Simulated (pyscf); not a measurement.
# Routes from `[NH2][NH2]` + `[GeH2]` [singlet]

Candidate steps break at most two bonds and form at most two. Each was searched with GFN2-xTB (tblite) first. Optimised with ωB97X-D3(BJ)/def2-SVP in PySCF. Correlated levels are frozen-core, on RHF or UHF. ΔMP2 is the change of the MP2 total energy from the triple- to the quadruple-zeta basis. Energies: CCSD(T)/def2-TZVPP + ΔMP2(QZVPP), eV, from the separated reactants, singlet surface; ΔG‡ with ideal gas, 1 atm, RRHO with modes under 100 cm⁻¹ raised to 100, one conformer, R ln 2 for chiral ones without a mode under 150 cm⁻¹.

| products | type | ΔE‡ | ΔE | ΔG‡ 298 K | ΔG‡ 900 K | ν‡ (cm⁻¹) |
|---|---|---|---|---|---|---|
| H₂N–GeH₂–NH₂ | insertion | 0.74 | -3.77 | 1.16 | 2.05 | 671i |
| H₂N–NH–GeH₃ | insertion | 0.75 | -1.71 | 1.13 | 2.01 | 1519i |

Row 1: On the reactant side the descent ends in an adduct with a Ge–N contact, 1.28 eV under the separated species and 2.67 eV under the saddle at ωB97X-D3(BJ)/def2-TZVP. Row 2: On the reactant side the descent ends in an adduct with a Ge–N contact, 1.29 eV under the separated species and 2.08 eV under the saddle at ωB97X-D3(BJ)/def2-TZVP. 

Plain bond fissions and candidates not yet searched are not listed, and one of them may be faster. Each barrier is that of the saddle found; lower ones may exist. A restricted solution here is unstable towards spin polarisation, so biradical character is likely and single-reference numbers are less safe. In row 1 the coupled-cluster barrier is far lower than the ωB97X-D3(BJ) one, while in row 2 the two nearly agree, so the near tie of the two barriers is not settled. The CCSD(T) − MP2 part came from the unnamed code, without density fitting, on the same reference. The frozen core leaves the outer d or s,p core shells of the metals and heavy elements correlated in the MP2 and CC values, and def2-TZVPP describes them poorly, which can shift differences by a few kcal/mol. Elements up to Kr have no core potential and no relativistic terms here.
